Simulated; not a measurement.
**Isomers**

Structures of C$_{4}$H$_{3}$ (charge -1), closed shell, relaxed at PBE0-D4/def2-TZVPD (vibrations not checked; lower isomers may exist, and structures with a doubtful reference or unclear bonds are left out). Program: an electronic-structure code. Basis: def2-TZVPPD. Cores are frozen in the correlated methods. B3LYP uses VWN-RPA correlation.

(1) Rank them by CCSD(T) energy, lowest first, and give each one's height above the lowest. Links in brackets join atoms within 1.22 times the sum of their covalent radii (1.1 for two metals). (An estimate is asked for; the value comes from the calculation.)
A.
C₄H₃ ([CH2][C]1[C][CH]1), total charge -1
```
7
angstrom
C -0.7651 0.9830 0.0173
C 0.1018 -0.0347 0.1963
C 1.0205 -0.7752 1.0849
C 0.8208 -1.1453 -0.2060
H -1.2632 1.1560 -0.9349
H -0.9937 1.6687 0.8310
H 1.0789 -1.8526 -0.9886
```
B.
C₄H₃ ([CH3][C]1[C][C]1), total charge -1
```
7
angstrom
C -0.5178 0.5656 -0.1994
C 0.4535 -0.4877 0.1566
C 0.7599 -1.8213 0.1595
C 1.6642 -0.7991 0.7133
H -1.1427 0.2806 -1.0569
H -1.1917 0.7397 0.6480
H -0.0255 1.5223 -0.4212
```
C.
C₄H₃ ([CH][C][CH][CH]), total charge -1
```
7
angstrom
C -0.9005 1.1317 -0.0001
C -0.1233 0.2122 0.1556
C 0.7937 -0.8500 0.4026
C 1.2187 -1.7139 -0.5588
H -1.5849 1.9248 -0.1768
H 1.1080 -0.8769 1.4621
H 1.9218 -2.4247 -0.0692
```

(2) Do PBE-D4, r2SCAN-D4, PBE0-D4, B3LYP-D4, wB97M-V, HF, MP2 give the same order? (A judgement: the text doesn't fix the answer.)

No T1 diagnostic of these runs exceeds 0.018.

For scale, one of the runs: CCSD(T)/def2-TZVPPD, 199 basis functions, launched by `dft run in.yaml --threads 2 --pin off --events-out ev --progress --plain --max-ram 4352MiB`. Time: 64 s of wall clock on 2 CPU threads of an Arm Neoverse V1; the host was shared. Peak host memory: 2.5 GiB.

Results:

(1) Computed: A (0.00 kcal/mol), C (2.22 kcal/mol), B (13.34 kcal/mol). Heights count from the lowest.

(2) By the calculation: All do.
